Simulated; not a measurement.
Basis-set extrapolation for C6H4F2, SMILES `Fc1cccc(F)c1` (PBE0-D4/def2-TZVP geometry, frozen core, the Gaussian-basis code of the program). Multiplicity 1, RHF reference.

```json
{"": "HF", "def2-TZVPP": "-428.578165", "def2-QZVPP": "-428.595989"}
{"": "MP2 correlation", "def2-TZVPP": "-1.421664", "def2-QZVPP": "-1.529531"}
{"": "CCSD(T) correlation", "def2-TZVPP": "-1.504625", "def2-QZVPP": "not run"}
```

Energies in hartree. Use E(X) = E(∞) + A·exp(−7.88·√X) for Hartree–Fock and E(X) = E(∞) + B·X^(−2.97) for correlation, with X = 3 and 4, and add CCSD(T) minus MP2 of the smaller set to the MP2 limit.

**Question.** What is the CCSD(T) energy at the basis-set limit?

**Answer.** HF limit: -428.595989 + (-0.017824) × 0.13774 = -428.59844. MP2 limit: -1.529531 + (-0.107867) × 0.74074 = -1.60943. Higher-order term: -1.504625 − (-1.421664) = -0.08296. Total: -430.29083 hartree, 546.2 kJ/mol below CCSD(T)/def2-TZVPP.

Wall times of runs on this molecule (12 atoms): PBE0-D4/def2-TZVPP single point, 2.1 s; PBE0-D4/def2-TZVP vibrational analysis, 1.7 min. They ran on one NVIDIA H100 GPU, with 2 threads of AMD EPYC 7R13. The hosts and some GPUs were shared with other jobs. The program was a development build.
